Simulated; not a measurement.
Species: Si, charge 0, triplet.

Total energies in hartree. Radicals and triplets start from unrestricted determinants; spin-orbit coupling is neglected. Correlated methods leave the cores frozen. No relativity. Full CI freezes restricted core orbitals, also for open shells.

```tsv
species	HF/aug-cc-pV(T+d)Z	CCSD(T)/aug-cc-pV(T+d)Z	HF/aug-cc-pV(Q+d)Z	CCSD(T)/aug-cc-pV(Q+d)Z	FCI/aug-cc-pV(Q+d)Z
1: Si (triplet)	-288.85669	-288.93415	-288.85846	-288.93799	-288.93876
2: Si+ (doublet)	-288.57596	-288.63580	-288.57782	-288.63897	-288.63934
```

Problem. Work out the first ionisation energy (Si+ (doublet) against Si (triplet)) in eV: take Hartree-Fock from aug-cc-pV(Q+d)Z, extrapolate the CCSD(T) correlation energy as X^-3 (X = 3, 4), and add FCI - CCSD(T) in aug-cc-pV(Q+d)Z. 1 hartree = 27.211 eV.

Solution. 
Species 1: correlation (64·(-0.07953) - 27·(-0.07746))/37 = -0.08104; step -0.00077; E1 = -288.85846 + (-0.08104) + (-0.00077) = -288.94027
Species 2: correlation (64·(-0.06115) - 27·(-0.05984))/37 = -0.06211; step -0.00037; E2 = -288.57782 + (-0.06211) + (-0.00037) = -288.64030
-1·E1 +1·E2 = 0.29997 hartree = 8.16 eV. Measured: 8.15 eV (NIST values in pymatgen's periodic table), between the lowest fine-structure levels. The composite differs from it by +0.01 eV; core, relativistic and spin-orbit terms are not in it.
